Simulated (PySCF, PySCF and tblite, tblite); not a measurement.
# C₅H₉N: a scan of pyramidal angle, part 3 of 4

PySCF and tblite. Atoms count from 0. Earlier steps stand in the parts before.

## Step 14: Couplings, coordinate held at 44.7: B3LYP/pcJ-1+6-31G*

Job settings and geometry (Å):

```
{"job": {"kind": "j", "xc": "B3LYP", "basis": {"default": "6-31G*", "H": "pcJ-1", "N": "pcJ-1"}, "nuclei": ["H", "N"], "every": 2, "pop": false}, "charge": 0, "multiplicity": 1}
C      2.143438    -0.145397     0.138143
C      0.830850    -0.014928     0.111003
C     -0.185833    -0.960114     0.687899
C     -1.481073    -0.464889     0.047299
N     -1.308837     1.001889     0.011955
C      0.061170     1.105331    -0.537397
H      2.794796     0.590209    -0.301411
H      2.616968    -0.993159     0.602331
H      0.030727    -2.003865     0.465774
H     -0.230844    -0.836191     1.771580
H     -1.582569    -0.894752    -0.960128
H     -2.370490    -0.716487     0.628288
H     -1.889615     1.274551    -0.779363
H      0.085927     0.969698    -1.629213
H      0.478904     2.088396    -0.306692
```

Output:

```text
coarse grid: 12072 points
cycle   1  E = -250.6505641817  dE =  7.181e-01  |g| = 4.527e-01  |ddm| = 3.224e+00
cycle   2  E = -250.6391055111  dE =  1.146e-02  |g| = 5.125e-01  |ddm| = 9.710e-01
cycle   3  E = -250.7055562716  dE = -6.645e-02  |g| = 6.331e-02  |ddm| = 5.320e-01
cycle   4  E = -250.7061463978  dE = -5.901e-04  |g| = 2.982e-02  |ddm| = 6.389e-02
cycle   5  E = -250.7063294637  dE = -1.831e-04  |g| = 5.872e-03  |ddm| = 2.677e-02
cycle   6  E = -250.7063367042  dE = -7.241e-06  |g| = 7.197e-04  |ddm| = 6.309e-03
final grid: 115384 points
cycle   7  E = -250.6733618153  dE = -4.317e-05  |g| = 7.002e-03  |ddm| = 2.699e-02
cycle   8  E = -250.6733545913  dE =  7.224e-06  |g| = 8.819e-03  |ddm| = 1.529e-02
cycle   9  E = -250.6733743008  dE = -1.971e-05  |g| = 1.406e-03  |ddm| = 9.274e-03
cycle  10  E = -250.6733747645  dE = -4.637e-07  |g| = 3.778e-04  |ddm| = 1.438e-03
cycle  11  E = -250.6733748007  dE = -3.621e-08  |g| = 7.069e-05  |ddm| = 3.437e-04
cycle  12  E = -250.6733748017  dE = -1.037e-09  |g| = 2.741e-05  |ddm| = 8.541e-05
cycle  13  E = -250.6733748019  dE = -1.750e-10  |g| = 4.324e-06  |ddm| = 2.691e-05
converged SCF energy = -250.6733748019

Indirect spin-spin couplings (Hz)
  i      j    bonds     total        FC       PSO       DSO        SD
  4 N    7 H    4     -0.223    -0.272    -0.104     0.139     0.013
  4 N    8 H    3     -4.976    -5.039    -0.138     0.199     0.001
  4 N    9 H    3     -0.110    -0.137    -0.003     0.010     0.020
  4 N   10 H    2      0.252     0.194    -0.090     0.098     0.050
  4 N   11 H    2     -6.015    -5.985    -0.085     0.054     0.002
  4 N   12 H    1    -54.200   -50.879    -2.912    -0.339    -0.070
  4 N   13 H    2     -0.208    -0.241    -0.105     0.095     0.043
  4 N   14 H    2     -6.925    -6.907    -0.075     0.045     0.011
  6 H    7 H    2     -0.952    -0.297     2.840    -3.494         -
  6 H    8 H    4     -2.788    -2.145     0.992    -1.635         -
  6 H    9 H    4     -4.698    -4.092     0.985    -1.592         -
  6 H   10 H    5     -0.354    -0.001     0.687    -1.040         -
  6 H   11 H    5      0.350     0.799     1.024    -1.473         -
  6 H   13 H    4     -3.527    -3.457    -0.082     0.012         -
  6 H   14 H    4     -1.859    -2.015    -0.588     0.744         -
  7 H    8 H    4     -1.879    -2.028    -0.533     0.682         -
  7 H    9 H    4     -3.762    -3.663    -0.004    -0.095         -
  7 H   10 H    5     -0.276     0.037     0.602    -0.915         -
  7 H   12 H    5      0.350     0.734     1.247    -1.630         -
  7 H   13 H    4     -4.518    -3.919     0.953    -1.552         -
  7 H   14 H    4     -2.856    -2.213     0.986    -1.629         -
  8 H    9 H    2    -17.605   -17.282     1.885    -2.208         -
  8 H   10 H    3      6.467     6.411    -0.093     0.149         -
  8 H   11 H    3      0.132     0.525     0.781    -1.174         -
  8 H   12 H    4      1.228     1.666     1.663    -2.101         -
  8 H   13 H    4     -2.077    -1.717     0.700    -1.060         -
  8 H   14 H    4     -2.449    -1.798     1.429    -2.080         -
  9 H   10 H    3     12.224    13.113     1.778    -2.668         -
  9 H   11 H    3      8.099     8.075    -0.037     0.061         -
  9 H   12 H    4     -0.735    -0.435     2.052    -2.353         -
  9 H   13 H    4     -4.911    -4.290     1.485    -2.106         -
  9 H   14 H    4     -1.810    -1.451     0.752    -1.111         -
 10 H   11 H    2     -8.960    -8.450     1.661    -2.171         -
 10 H   12 H    3      7.257     7.140    -0.485     0.603         -
 10 H   14 H    4     -1.270    -0.722     1.460    -2.007         -
 11 H   12 H    3      0.172     0.421     0.997    -1.246         -
 11 H   13 H    4     -1.436    -0.903     1.414    -1.946         -
 11 H   14 H    4      0.537     0.989     1.612    -2.064         -
 12 H   13 H    3      9.645     9.449    -0.609     0.805         -
 12 H   14 H    3      0.229     0.504     1.249    -1.524         -
 13 H   14 H    2    -15.703   -15.300     1.631    -2.034         -
```

It took 23 s on 1 thread of Intel Xeon Platinum 8488C, shared host; peak memory 0.83 GiB.

This run: HOMO -6.40 eV, LUMO 0.34 eV; dipole 1.45 D.

## Step 15: Couplings, coordinate held at 0.3: B3LYP/pcJ-1+6-31G*

Job settings and geometry (Å):

```
{"job": {"kind": "j", "xc": "B3LYP", "basis": {"default": "6-31G*", "H": "pcJ-1", "N": "pcJ-1"}, "nuclei": ["H", "N"], "every": 2, "pop": false}, "charge": 0, "multiplicity": 1}
C      2.137415    -0.185348     0.076014
C      0.829435    -0.007268     0.076638
C     -0.187286    -0.923283     0.700735
C     -1.497633    -0.552713    -0.002910
N     -1.282836     0.802144    -0.413832
C      0.098843     1.146654    -0.560430
H      2.806188     0.518925    -0.388682
H      2.590923    -1.040204     0.547473
H      0.075859    -1.972802     0.582424
H     -0.258002    -0.705009     1.769233
H     -1.668034    -1.228832    -0.862593
H     -2.363399    -0.633280     0.661353
H     -2.025142     1.445471    -0.589366
H      0.406347     1.253246    -1.616635
H      0.336971     2.093761    -0.053737
```

Output:

```text
coarse grid: 12072 points
cycle   1  E = -250.6475229466  dE =  7.803e-01  |g| = 4.646e-01  |ddm| = 3.286e+00
cycle   2  E = -250.6291226288  dE =  1.840e-02  |g| = 5.560e-01  |ddm| = 9.700e-01
cycle   3  E = -250.7042456579  dE = -7.512e-02  |g| = 5.687e-02  |ddm| = 5.409e-01
cycle   4  E = -250.7047246809  dE = -4.790e-04  |g| = 2.897e-02  |ddm| = 6.904e-02
cycle   5  E = -250.7049036763  dE = -1.790e-04  |g| = 5.381e-03  |ddm| = 2.716e-02
cycle   6  E = -250.7049086274  dE = -4.951e-06  |g| = 2.892e-03  |ddm| = 6.494e-03
final grid: 115384 points
cycle   7  E = -250.6718740760  dE = -3.870e-05  |g| = 7.199e-03  |ddm| = 2.809e-02
cycle   8  E = -250.6718591729  dE =  1.490e-05  |g| = 1.049e-02  |ddm| = 1.406e-02
cycle   9  E = -250.6718866152  dE = -2.744e-05  |g| = 1.746e-03  |ddm| = 8.862e-03
cycle  10  E = -250.6718874089  dE = -7.937e-07  |g| = 2.642e-04  |ddm| = 1.891e-03
cycle  11  E = -250.6718874230  dE = -1.414e-08  |g| = 9.937e-05  |ddm| = 3.139e-04
cycle  12  E = -250.6718874249  dE = -1.898e-09  |g| = 2.489e-05  |ddm| = 9.100e-05
cycle  13  E = -250.6718874251  dE = -1.263e-10  |g| = 3.025e-06  |ddm| = 2.429e-05
converged SCF energy = -250.6718874251

Indirect spin-spin couplings (Hz)
  i      j    bonds     total        FC       PSO       DSO        SD
  4 N    6 H    4      0.200     0.170    -0.080     0.117    -0.007
  4 N    7 H    4     -0.261    -0.299    -0.112     0.142     0.008
  4 N    8 H    3     -4.835    -4.893    -0.134     0.183     0.010
  4 N    9 H    3      0.073     0.014    -0.010     0.057     0.012
  4 N   10 H    2     -1.118    -1.152    -0.083     0.064     0.053
  4 N   11 H    2     -1.010    -0.951    -0.113     0.062    -0.007
  4 N   12 H    1   -103.380   -99.563    -2.906    -0.428    -0.484
  4 N   13 H    2     -1.639    -1.633    -0.100     0.065     0.029
  4 N   14 H    2     -1.309    -1.299    -0.077     0.058     0.009
  6 H    7 H    2     -0.968    -0.320     2.830    -3.478         -
  6 H    8 H    4     -2.286    -1.640     0.991    -1.637         -
  6 H    9 H    4     -4.884    -4.285     0.994    -1.593         -
  6 H   10 H    5     -0.386    -0.021     0.716    -1.081         -
  6 H   11 H    5      0.246     0.688     1.011    -1.454         -
  6 H   13 H    4     -2.465    -2.587    -0.491     0.613         -
  6 H   14 H    4     -2.966    -2.977    -0.224     0.235         -
  7 H    8 H    4     -1.455    -1.677    -0.693     0.915         -
  7 H    9 H    4     -4.026    -3.896     0.087    -0.218         -
  7 H   10 H    5     -0.245     0.029     0.528    -0.802         -
  7 H   12 H    5      0.713     1.063     1.354    -1.704         -
  7 H   13 H    4     -3.610    -2.990     0.964    -1.585         -
  7 H   14 H    4     -4.027    -3.410     0.977    -1.594         -
  8 H    9 H    2    -16.930   -16.618     1.857    -2.169         -
  8 H   10 H    3      6.966     6.843    -0.195     0.318         -
  8 H   11 H    3      0.248     0.714     0.925    -1.392         -
  8 H   12 H    4      0.429     0.829     2.065    -2.465         -
  8 H   13 H    4     -1.687    -1.232     0.963    -1.417         -
  8 H   14 H    4     -2.929    -2.301     1.398    -2.027         -
  9 H   10 H    3      9.888    10.701     1.699    -2.512         -
  9 H   11 H    3     10.481    10.379    -0.193     0.294         -
  9 H   12 H    4     -0.397    -0.164     1.565    -1.798         -
  9 H   13 H    4     -3.876    -3.271     1.454    -2.059         -
  9 H   14 H    4     -2.964    -2.767     0.315    -0.511         -
 10 H   11 H    2     -7.816    -7.352     1.635    -2.098         -
 10 H   12 H    3     -1.866    -1.641     1.793    -2.018         -
 10 H   13 H    4      1.259     1.397     0.308    -0.447         -
 10 H   14 H    4      0.752     1.275     1.626    -2.149         -
 11 H   12 H    3      2.837     2.844     0.728    -0.735         -
 11 H   13 H    4     -0.422     0.084     1.604    -2.110         -
 11 H   14 H    4     -1.292    -0.925     1.216    -1.584         -
 12 H   13 H    3     -1.699    -1.553     1.485    -1.631         -
 12 H   14 H    3      1.082     1.130     0.925    -0.972         -
 13 H   14 H    2    -14.799   -14.441     1.590    -1.948         -
```

Wall time 23 s (1 thread of Intel Xeon Platinum 8488C, shared host); peak memory 0.82 GiB.

This run: HOMO -5.30 eV, LUMO 0.48 eV; dipole 0.70 D.

## Step 16: Couplings, coordinate held at -45.6: B3LYP/pcJ-1+6-31G*

Job settings and geometry (Å):

```
{"job": {"kind": "j", "xc": "B3LYP", "basis": {"default": "6-31G*", "H": "pcJ-1", "N": "pcJ-1"}, "nuclei": ["H", "N"], "every": 2, "pop": false}, "charge": 0, "multiplicity": 1}
C      2.100363    -0.035763     0.254417
C      0.795930     0.005901     0.061500
C     -0.235858    -0.926027     0.635356
C     -1.509435    -0.505380    -0.109077
N     -1.374734     0.930584    -0.407132
C      0.051077     1.017141    -0.775526
H      2.760931     0.686811    -0.193065
H      2.559857    -0.796341     0.862494
H      0.015286    -1.974611     0.482310
H     -0.341113    -0.756877     1.711098
H     -1.580130    -1.039592    -1.061656
H     -2.423673    -0.688263     0.455854
H     -1.359604     1.326389     0.535602
H      0.143329     0.752816    -1.836430
H      0.420984     2.035602    -0.650606
```

Output:

```text
coarse grid: 12072 points
cycle   1  E = -250.6556494817  dE =  7.166e-01  |g| = 4.415e-01  |ddm| = 3.221e+00
cycle   2  E = -250.6513775376  dE =  4.272e-03  |g| = 4.729e-01  |ddm| = 9.183e-01
cycle   3  E = -250.7079334472  dE = -5.656e-02  |g| = 6.498e-02  |ddm| = 4.806e-01
cycle   4  E = -250.7085524387  dE = -6.190e-04  |g| = 3.360e-02  |ddm| = 6.826e-02
cycle   5  E = -250.7087993267  dE = -2.469e-04  |g| = 8.442e-03  |ddm| = 3.564e-02
cycle   6  E = -250.7088123430  dE = -1.302e-05  |g| = 3.938e-03  |ddm| = 1.054e-02
cycle   7  E = -250.7088161904  dE = -3.847e-06  |g| = 2.320e-04  |ddm| = 3.490e-03
final grid: 115384 points
cycle   8  E = -250.6758221229  dE = -4.532e-05  |g| = 6.342e-03  |ddm| = 2.690e-02
cycle   9  E = -250.6758184234  dE =  3.700e-06  |g| = 7.393e-03  |ddm| = 1.331e-02
cycle  10  E = -250.6758325371  dE = -1.411e-05  |g| = 9.854e-04  |ddm| = 7.593e-03
cycle  11  E = -250.6758327315  dE = -1.943e-07  |g| = 4.183e-04  |ddm| = 1.139e-03
cycle  12  E = -250.6758327758  dE = -4.434e-08  |g| = 7.083e-05  |ddm| = 3.702e-04
cycle  13  E = -250.6758327769  dE = -1.064e-09  |g| = 2.493e-05  |ddm| = 7.716e-05
cycle  14  E = -250.6758327770  dE = -1.282e-10  |g| = 4.352e-06  |ddm| = 2.202e-05
converged SCF energy = -250.6758327770

Indirect spin-spin couplings (Hz)
  i      j    bonds     total        FC       PSO       DSO        SD
  4 N    7 H    4      0.202     0.130    -0.094     0.148     0.018
  4 N    8 H    3     -0.680    -0.823    -0.067     0.201     0.009
  4 N    9 H    3      0.289     0.217    -0.032     0.076     0.027
  4 N   10 H    2     -3.739    -3.699    -0.081     0.038     0.003
  4 N   11 H    2     -2.596    -2.575    -0.097     0.068     0.008
  4 N   12 H    1    -52.948   -49.500    -3.021    -0.371    -0.056
  4 N   13 H    2     -4.363    -4.332    -0.076     0.034     0.011
  4 N   14 H    2     -2.054    -2.024    -0.113     0.066     0.017
  6 H    7 H    2     -0.854    -0.198     2.831    -3.487         -
  6 H    8 H    4     -3.045    -2.405     0.990    -1.631         -
  6 H    9 H    4     -4.616    -4.004     0.975    -1.586         -
  6 H   10 H    5     -0.365     0.001     0.727    -1.094         -
  6 H   11 H    5      0.442     0.889     1.013    -1.460         -
  6 H   12 H    5     -0.230     0.083     0.538    -0.851         -
  6 H   13 H    4     -3.470    -3.366     0.002    -0.106         -
  6 H   14 H    4     -1.695    -1.874    -0.629     0.808         -
  7 H    8 H    4     -2.119    -2.228    -0.443     0.552         -
  7 H    9 H    4     -3.608    -3.552    -0.114     0.059         -
  7 H   10 H    5     -0.268     0.062     0.654    -0.984         -
  7 H   12 H    5     -0.356     0.029     0.612    -0.997         -
  7 H   13 H    4     -4.373    -3.772     0.972    -1.573         -
  7 H   14 H    4     -2.728    -2.089     0.984    -1.623         -
  8 H    9 H    2    -18.408   -18.130     1.862    -2.139         -
  8 H   10 H    3      7.381     7.303    -0.127     0.205         -
  8 H   11 H    3      0.296     0.721     0.842    -1.267         -
  8 H   12 H    4     -1.089    -0.488     1.390    -1.991         -
  8 H   13 H    4     -2.576    -2.248     0.621    -0.949         -
  8 H   14 H    4     -2.537    -1.883     1.423    -2.077         -
  9 H   10 H    3     11.377    12.262     1.734    -2.619         -
  9 H   11 H    3      8.625     8.589    -0.052     0.088         -
  9 H   13 H    4     -4.868    -4.245     1.479    -2.101         -
  9 H   14 H    4     -1.564    -1.169     0.830    -1.224         -
 10 H   11 H    2    -13.231   -12.721     1.659    -2.170         -
 10 H   12 H    3     14.685    15.269     2.918    -3.502         -
 10 H   14 H    4     -0.876    -0.333     1.479    -2.022         -
 11 H   12 H    3      4.810     4.794     0.031    -0.016         -
 11 H   13 H    4     -0.845    -0.315     1.448    -1.979         -
 11 H   14 H    4      1.295     1.749     1.602    -2.057         -
 12 H   13 H    3     14.422    14.966     2.883    -3.426         -
 12 H   14 H    3      6.294     6.221    -0.167     0.240         -
 13 H   14 H    2    -18.024   -17.617     1.622    -2.029         -
```

Wall time 23 s (1 thread of Intel Xeon Platinum 8488C, shared host); peak memory 0.82 GiB.

Key values: HOMO -6.65 eV, LUMO 0.33 eV; dipole 1.37 D.

## Step 17: Couplings, coordinate held at 27.7: B3LYP/pcJ-1+6-31G*

Job settings and geometry (Å):

```
{"job": {"kind": "j", "xc": "B3LYP", "basis": {"default": "6-31G*", "H": "pcJ-1", "N": "pcJ-1"}, "nuclei": ["H", "N"], "every": 2, "pop": false}, "charge": 0, "multiplicity": 1}
C      2.138939    -0.178135     0.088536
C      0.829979    -0.009076     0.096692
C     -0.187771    -0.932608     0.709321
C     -1.486341    -0.520795     0.014957
N     -1.294159     0.898842    -0.167071
C      0.083802     1.137362    -0.536736
H      2.799547     0.535827    -0.373397
H      2.601469    -1.034798     0.548132
H      0.057795    -1.983973     0.570916
H     -0.259131    -0.727660     1.779831
H     -1.593639    -1.074645    -0.937034
H     -2.374333    -0.705069     0.622486
H     -1.992871     1.381653    -0.712575
H      0.258627     1.130843    -1.628121
H      0.413132     2.107283    -0.150774
```

Output:

```text
coarse grid: 12072 points
cycle   1  E = -250.6544257384  dE =  7.560e-01  |g| = 4.612e-01  |ddm| = 3.259e+00
cycle   2  E = -250.6388208072  dE =  1.560e-02  |g| = 5.394e-01  |ddm| = 9.934e-01
cycle   3  E = -250.7107460622  dE = -7.193e-02  |g| = 6.096e-02  |ddm| = 5.500e-01
cycle   4  E = -250.7112957765  dE = -5.497e-04  |g| = 2.889e-02  |ddm| = 6.694e-02
cycle   5  E = -250.7114691870  dE = -1.734e-04  |g| = 5.998e-03  |ddm| = 2.678e-02
cycle   6  E = -250.7114756863  dE = -6.499e-06  |g| = 2.811e-03  |ddm| = 6.906e-03
final grid: 115384 points
cycle   7  E = -250.6781147353  dE = -4.032e-05  |g| = 7.043e-03  |ddm| = 2.477e-02
cycle   8  E = -250.6781014475  dE =  1.329e-05  |g| = 1.006e-02  |ddm| = 1.352e-02
cycle   9  E = -250.6781267468  dE = -2.530e-05  |g| = 1.736e-03  |ddm| = 8.493e-03
cycle  10  E = -250.6781275288  dE = -7.820e-07  |g| = 2.720e-04  |ddm| = 1.885e-03
cycle  11  E = -250.6781275446  dE = -1.581e-08  |g| = 8.489e-05  |ddm| = 3.252e-04
cycle  12  E = -250.6781275460  dE = -1.351e-09  |g| = 2.838e-05  |ddm| = 8.748e-05
cycle  13  E = -250.6781275461  dE = -1.647e-10  |g| = 3.379e-06  |ddm| = 2.524e-05
converged SCF energy = -250.6781275461

Indirect spin-spin couplings (Hz)
  i      j    bonds     total        FC       PSO       DSO        SD
  4 N    7 H    4     -0.344    -0.384    -0.108     0.142     0.007
  4 N    8 H    3     -6.470    -6.521    -0.146     0.195     0.002
  4 N    9 H    3     -0.113    -0.148     0.001     0.016     0.018
  4 N   10 H    2      0.365     0.353    -0.098     0.087     0.023
  4 N   11 H    2     -4.632    -4.634    -0.058     0.053     0.007
  4 N   12 H    1    -79.136   -75.619    -2.833    -0.390    -0.294
  4 N   13 H    2      0.226     0.252    -0.119     0.085     0.008
  4 N   14 H    2     -5.759    -5.793    -0.035     0.043     0.026
  6 H    7 H    2     -0.978    -0.331     2.834    -3.481         -
  6 H    8 H    4     -2.361    -1.715     0.991    -1.636         -
  6 H    9 H    4     -4.802    -4.201     0.991    -1.592         -
  6 H   10 H    5     -0.360    -0.009     0.679    -1.030         -
  6 H   11 H    5      0.332     0.778     1.026    -1.472         -
  6 H   13 H    4     -3.040    -3.079    -0.319     0.357         -
  6 H   14 H    4     -2.516    -2.589    -0.380     0.454         -
  7 H    8 H    4     -1.503    -1.703    -0.645     0.845         -
  7 H    9 H    4     -3.945    -3.810     0.087    -0.223         -
  7 H   10 H    5     -0.252     0.032     0.539    -0.823         -
  7 H   12 H    5      0.699     1.060     1.320    -1.681         -
  7 H   13 H    4     -4.165    -3.556     0.953    -1.563         -
  7 H   14 H    4     -3.579    -2.948     0.981    -1.612         -
  8 H    9 H    2    -16.730   -16.401     1.872    -2.201         -
  8 H   10 H    3      6.224     6.151    -0.114     0.188         -
  8 H   11 H    3      0.061     0.478     0.827    -1.244         -
  8 H   12 H    4      1.693     2.098     1.944    -2.348         -
  8 H   13 H    4     -1.759    -1.336     0.872    -1.295         -
  8 H   14 H    4     -2.599    -1.959     1.421    -2.061         -
  9 H   10 H    3     11.019    11.875     1.768    -2.624         -
  9 H   11 H    3      8.725     8.671    -0.088     0.142         -
  9 H   12 H    4     -0.722    -0.484     1.980    -2.218         -
  9 H   13 H    4     -4.602    -3.994     1.481    -2.089         -
  9 H   14 H    4     -2.670    -2.407     0.508    -0.771         -
 10 H   11 H    2     -7.869    -7.380     1.652    -2.141         -
 10 H   12 H    3      2.808     2.919     0.770    -0.880         -
 10 H   13 H    4      0.665     0.617    -0.220     0.268         -
 10 H   14 H    4     -0.803    -0.270     1.557    -2.091         -
 11 H   12 H    3      0.221     0.342     1.021    -1.143         -
 11 H   13 H    4     -1.292    -0.778     1.514    -2.027         -
 11 H   14 H    4     -0.949    -0.539     1.479    -1.890         -
 12 H   13 H    3      4.940     4.955     0.530    -0.545         -
 12 H   14 H    3     -0.445    -0.290     1.301    -1.455         -
 13 H   14 H    2    -15.495   -15.112     1.623    -2.006         -
```

It took 23 s on 1 thread of Intel Xeon Platinum 8488C, shared host; peak memory 0.83 GiB.

This run: HOMO -5.75 eV, LUMO 0.46 eV; dipole 0.89 D.

[end of part 3 of 4]
